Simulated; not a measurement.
Ideal-gas functions of `[BH3-][PH3+]` at 298.15 K and 1 bar, from a frequency run at PBE0-D4/def2-TZVP.

Molar mass 47.83 g/mol, point group C3v (symmetry number 3), electronic degeneracy 1, moments of inertia 8.842, 46.435, 46.435 u Å². Harmonic wavenumbers (cm⁻¹, unscaled): 247, 378, 379, 576, 831, 831, 1013, 1087, 1123, 1123, 1140, 1140, 2455, 2476, 2485, 2485, 2546, 2546.

Use S(trans) = R[1.5 ln M + 2.5 ln T − 1.1517]; rotational temperatures θ = 24.2544 K / I; S(rot) = R[ln(√π/σ · √(T³/θAθBθC)) + 1.5]; for each mode x = 1.438777 ν̃/T, S = R[x/(eˣ − 1) − ln(1 − e⁻ˣ)] and H = RT x/(eˣ − 1); 1 cm⁻¹ = 0.0119627 kJ/mol; R = 8.31446 J/(mol·K).

Problem. By hand: the entropy, in J/(mol·K).

Solution. Translation 157.1. Rotation: θ = 2.7431, 0.5223, 0.5223 K, giving 80.4. Vibration, mode by mode: 7.33, 4.38, 4.36, 2.06, 0.77, 0.77, 0.37, 0.28, 0.24, 0.24, 0.22, 0.22, 0.00, 0.00, 0.00, 0.00, 0.00, 0.00, in all 21.2. Electronic 0.0. Sum 258.7 J/(mol·K).

Problem. By hand: H − E and G − E in kJ/mol, counted from the electronic energy.

Solution. Zero-point energy ½ × 24861 × 0.0119627 = 148.7; thermal vibration 4.2; translation, rotation and pV give 4 RT = 9.9. H − E = 162.8 kJ/mol, and G − E = 162.8 − 298.15 × 258.7/1000 = 85.7 kJ/mol.

Vibration gives 8 % of the entropy.

Wall-clock times of runs on this molecule (8 atoms): PBE0-D4/def2-TZVP relaxation, 12 s; PBE0-D4/def2-TZVP vibrational analysis, 65 s. They ran on 2 threads (processor not recorded). The program was a development build.
